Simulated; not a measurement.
Species: AlH, net charge 0, triplet state. This is an excited triplet: at this geometry the singlet lies 1.87 eV lower at CCSD(T)/CBS(aug-cc-pV(T+d)Z,aug-cc-pV(Q+d)Z). 
Geometry from a B3LYP-D3(BJ)/def2-TZVP optimisation:
SMILES: [AlH]
```xyz
2

Al     0.0000     0.0000    -0.1147
H      0.0000     0.0000     1.4914
```
Charge 0, spin multiplicity 3.

Basis-set convergence of Hartree-Fock and CCSD(T) correlation energies (hartree) with the program. Valence correlation only, unless marked. Open shells are spin-unrestricted. Spin-orbit coupling is left out. Non-relativistic.

```json
[
 {"basis": "aug-cc-pV(D+d)Z", "functions": "41", "E(HF)": "-242.41307", "E(corr, CCSD(T))": "-0.05238"},
 {"basis": "aug-cc-pV(T+d)Z", "functions": "78", "E(HF)": "-242.41972", "E(corr, CCSD(T))": "-0.05839"},
 {"basis": "aug-cc-pV(Q+d)Z", "functions": "135", "E(HF)": "-242.42175", "E(corr, CCSD(T))": "-0.05999"}
]
```

Extrapolating the two largest sets (X = 3 and 4) as X^-3: E(corr) = (64·(-0.05999) - 27·(-0.05839))/37 = -0.0612 Eh, an estimate of the basis-set limit. The largest set recovers 98.1 % of it, the smallest 85.7 %.
